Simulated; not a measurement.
Below is the output of a Python script on the Python package of the program (0.2.0) that makes a ladder of methods at one geometry of C3H6N (charge +1), SMILES C#CC[NH3+]. Write a script that gives it. Use (for the species named): MP2, cc-pVDZ basis, multiplicity 1. The script varies method: mp2, ccsd, ccsd_t.

```csv
atom,x (Å),y (Å),z (Å)
C,2.2274,0.0989,0.1779
C,1.0764,-0.2447,0.1853
C,-0.3201,-0.6602,0.1938
N,-1.1194,0.4881,-0.2721
H,3.2558,0.3894,0.1769
H,-0.6745,-0.9156,1.1957
H,-0.5142,-1.4887,-0.4921
H,-2.1208,0.2675,-0.2922
H,-0.8310,0.7674,-1.2177
H,-0.9794,1.2979,0.3444
```

```console
$ python methods_c3h6n.py
Hartree-Fock reference -171.257509 Ha
mp2      total -171.818395 Ha  correlation  -15.2625 eV  (90.5 % of the last)
ccsd     total -171.856406 Ha  correlation  -16.2968 eV  (96.7 % of the last)
ccsd_t   total -171.876932 Ha  correlation  -16.8553 eV  (100.0 % of the last)
```

The script that was run (others could print the same):

`methods_c3h6n.py`:
```python
"""One geometry of C3H6N(+), method by method."""

import dft

BASIS = "cc-pVDZ"
NET_CHARGE = 1

GEOMETRY = """
C     2.22740    0.09890    0.17790
C     1.07640   -0.24470    0.18530
C    -0.32010   -0.66020    0.19380
N    -1.11940    0.48810   -0.27210
H     3.25580    0.38940    0.17690
H    -0.67450   -0.91560    1.19570
H    -0.51420   -1.48870   -0.49210
H    -2.12080    0.26750   -0.29220
H    -0.83100    0.76740   -1.21770
H    -0.97940    1.29790    0.34440
"""

c3h6n = dft.Crystal.molecule()
for line in GEOMETRY.strip().splitlines():
    symbol, *xyz = line.split()
    c3h6n = c3h6n.atom(symbol, [float(v) for v in xyz])

model = (
    c3h6n.calculation()
    .basis(gaussian=BASIS)
    .charge(NET_CHARGE)
)

methods = ["mp2", "ccsd", "ccsd_t"]
reports = [model.correlation(m).run(threads=1).report for m in methods]
print(f"Hartree-Fock reference {reports[0]['reference_energy_ev'] / 27.211386246:.6f} Ha")
best = reports[-1]["free_energy_ev"] - reports[-1]["reference_energy_ev"]
for method, each in zip(methods, reports):
    gained = each["free_energy_ev"] - each["reference_energy_ev"]
    print(f"{method:8s} total {each['free_energy_ev'] / 27.211386246:.6f} Ha  correlation {gained:9.4f} eV  ({100 * gained / best:.1f} % of the last)")
```

Reading the output:
- These settings explore the input space; basis and method may be short of convergence.
- The geometry is a force-field or estimated start, not a minimum of this method, and the basis set is short of its limit. A lower total doesn't mark the better method: functionals have no common bound, and MP2 and coupled cluster aren't variational.
- Inner cores stay frozen, so this is valence correlation.
- Timing: 10 s on 1 thread of Arm Neoverse V2, with other jobs on the host, peak memory 0.35 GiB.

(Lines on the test bed's own set-up are left out of the output.)
